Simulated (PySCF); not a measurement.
C5H8N (doublet state).
Cartesian coordinates in Å at the GFN2-xTB level; atoms count from 1:
```xyz
14
C5H8N angstrom
C     -0.6715   -1.3550    0.4138
C      0.0767   -0.2758   -0.2767
C      1.5508   -0.1967   -0.1283
C     -0.6680    0.9319   -0.7461
C     -0.8339    1.7892    0.4087
N     -0.9121    2.3969    1.3761
H     -0.7867   -1.1399    1.4839
H     -1.6715   -1.4735   -0.0018
H     -0.1407   -2.3032    0.3337
H      1.8326    0.2248    0.8452
H      1.9940    0.4361   -0.8965
H      1.9967   -1.1891   -0.1878
H     -1.6570    0.6724   -1.1357
H     -0.1103    1.4812   -1.5106
```

The hyperfine couplings belong to this conformer and change with its torsions.

As a line formula: `C[C](C)CC#N` [radical].

Method used: PySCF 2.14.0, UKS B3LYP, pcH-1 on C H N, non-relativistic, mean-field spin-orbit, GIAO. The structure is a single GFN2-xTB conformer in the gas phase; no vibrational or solvent corrections. A GFN2-xTB geometry isn't a minimum of the functional, and hyperfine couplings can be far from their values at a DFT geometry. Stability of the SCF solution: not tested.

Question: Give the principal g shifts and their parts.

Answer: 
| Δg (ppm) | 1 | 2 | 3 |
| --- | --- | --- | --- |
| relativistic mass correction | -148 | -148 | -148 |
| gauge correction | -2 | 32 | 23 |
| orbital Zeeman/spin–orbit | -51 | 698 | 746 |
| total | -201 | 583 | 622 |

So g = 2.00212, 2.00290, 2.00294 and g_iso = 2.00265; the tensor is close to axial: the two nearest values differ by 5 % of g3 − g1. Axes: g2 points within 9° of the C2–C4 bond.

Question: What effective moment and Curie constant follow for a powder?

Answer: With the mean of g² = 4.0106 and S(S+1) = 0.75: μ_eff = √(⟨g²⟩S(S+1)) = 1.734 μB and χT = 0.12505·⟨g²⟩·S(S+1) = 0.376 cm³ K/mol (cgs; spin-Hamiltonian part alone).

Question: What are the electron Larmor frequencies g μB B/h along the three axes at 340 mT?

Answer: 9.5275, 9.5313, 9.5314 GHz for g1, g2 and g3, a range of 3.9 MHz.

Question: How much does each term add to the isotropic shift?

Answer: The orbital-Zeeman/spin–orbit term 464, the mass correction -148 and the gauge correction 18 ppm, for a total of 335 ppm. The orbital-Zeeman/spin–orbit term is the largest in size. The mass correction is the same along every axis, so the anisotropy comes from the other two: their spans along these axes are 34 (gauge) and 797 ppm (orbital Zeeman/spin–orbit).

Question: In a frozen sample, at which fields do the three g values resonate at 9.5, 34, 94 and 263 GHz (hyperfine left aside), and which band first spreads them over more than twice a line width of 0.3 mT?

Answer: 
```csv
band,GHz,B(g3) mT,B(g2) mT,B(g1) mT,spread mT
X,9.5,338.88,338.88,339.02,0.14
Q,34.0,1212.83,1212.85,1213.33,0.50
W,94.0,3353.11,3353.18,3354.49,1.38
J,263.0,9381.58,9381.76,9385.43,3.85
```

The spread grows in proportion to the frequency. W band is the first where it exceeds 0.6 mT.

The largest Mulliken spin populations are on C2 (+0.96), C3 (-0.08), C1 (-0.08) and H10 (+0.07). No atom but C2 exceeds +0.15. The angles at C2 add up to 357.3°, so it is nearly planar.

The HOMO–LUMO gaps are 6.12 eV among the α and 7.16 eV among the β orbitals.

Cost: the PySCF run behind this (14 atoms in its input) took 40 s (wall time) on one thread (processor not recorded).
